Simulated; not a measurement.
Band gap (eV) along a series of related solids, from PBE (plane waves, PAW); PBEsol (PAW).

```tsv
solid	PBE	PBEsol
rock-salt YN	0.18	0.10
rock-salt ZrN	0.00	0.00
rock-salt NbN (cubic form)	?	?
```

Task: Complete the blanks.

Result: 
- rock-salt NbN (cubic form), PBE: 0.00
- rock-salt NbN (cubic form), PBEsol: 0.00

Spin–orbit coupling is included only where a level's name says +SOC; with heavier elements it mostly lowers gaps and can invert bands. Cells: PBE at the measured cell; PBEsol at the measured cell. Caveats: symmetry holds this phase in the static calculation, where it need not be a minimum (NbN). The program's density-functional and Hartree–Fock values are scalar-relativistic unless marked +SOC, with PAW data made under PBE.
